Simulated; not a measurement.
# BFH2S (built from SMILES FBS): search for a transition state

Wanted: the transition state of a 1,2-elimination (form F2–H4 and break B1–F2, S3–H4). The guess is relaxed with those distances held, a saddle search follows, and vibrations and two downhill relaxations check it.

Program: an electronic-structure code, Gaussian basis. Level of theory: PBE0-D4, def2-SVP first, then def2-TZVP. These are calculated values, not measurements.

90 further runs of the same task are left out: 90 set aside as unsound or not needed.

## Step 1: The starting structure

The guess: 5 atoms, charge 0, spin multiplicity 1.

Atoms are counted from 1 here; the program's logs count them from 0.

Bond lengths: B1–S3 1.687 Å, B1–H5 1.153 Å. Angles: S3–B1–H5 146.8°.

Geometry (Å):

```
atom    x (Å)    y (Å)    z (Å)
  B1  -0.0865   0.4348   0.3863
  F2   0.9213  -0.8625   0.0299
  S3  -1.1837   0.3310  -0.8908
  H4   0.1158  -0.9001  -0.8661
  H5   0.2331   0.9968   1.3406
```

Distances that are to change: F2–H4 1.21 Å, B1–F2 1.68 Å, S3–H4 1.79 Å.

## Step 2: Relaxing the guess with the reacting distances held

File hold/in.yaml:

```yaml
crystal:
  periodic: [false, false, false]
  atoms:
    - {symbol: B, position_ang: [-0.086500, 0.434800, 0.386300]}
    - {symbol: F, position_ang: [0.921300, -0.862500, 0.029900]}
    - {symbol: S, position_ang: [-1.183700, 0.331000, -0.890800]}
    - {symbol: H, position_ang: [0.115800, -0.900100, -0.866100]}
    - {symbol: H, position_ang: [0.233100, 0.996800, 1.340600]}
basis:
  gaussian: {orbitals: def2-SVP}
hamiltonian: {xc: pbe0, dispersion: d4}
relax: {f_tol: 0.08, max_steps: 120, escape_saddle: false, constraints: [{distance: [1, 3]}, {distance: [0, 1]}, {distance: [2, 3]}]}
```

Run with:

```console
dft run in.yaml --threads 2 --pin off --events-out ev --progress --plain --max-ram 4352MiB
```

The runs that follow: A starting Hessian; Saddle search in the small basis; Saddle search in triple zeta; Vibrations at the point found; Relaxing after a step of 0.30 Å one way along the mode; Relaxing after a step of 0.30 Å the other way along the mode.

**Question.** What will these runs give? Wanted: imaginary mode; barrier from the start side; barrier from the end side; energy of the step; pairs that change; zero-point energy at the saddle.

The runs gave:

```
                       quantity                                     value
                 imaginary mode                                 527i cm⁻¹
    barrier from the start side                                  2.320 eV
      barrier from the end side                                  0.394 eV
             energy of the step                                 +1.926 eV
              pairs that change  F2–H4 formed, B1–F2 broken, S3–H4 broken
zero-point energy at the saddle                                  0.607 eV
```

**Reading.** One imaginary mode, 527i cm⁻¹, makes this a first-order saddle. The two relaxations end on the structures that were planned. At PBE0-D4/def2-TZVP the electronic barrier is 2.320 eV, about 90 kT at 298 K, and the step runs 1.926 eV uphill. A step off the saddle overshot and began above it in energy, so the link to its end is likely but not proven. Lower complexes than these ends may exist.

Run times: 98 of the runs behind this (inputs of 2 to 5 atoms) took 0.15 to 28 s of wall time each (median 1.4 s), on 2 threads of Arm Neoverse V1. For example: PBE0-D4/def2-TZVP relaxation (2 runs, 2 to 3 atoms), 0.6 to 2 s each; PBE0-D4/def2-SVP (2 runs, 5 atoms), 3.2 to 14 s each; PBE0-D4/def2-TZVP (2 runs, 5 atoms), 15 to 20 s each; PBE0-D4/def2-TZVP vibrational analysis (5 runs, 2 to 5 atoms), 1.2 to 28 s each. This isn't a like-for-like benchmark. The hosts were shared, and the program was a development build.
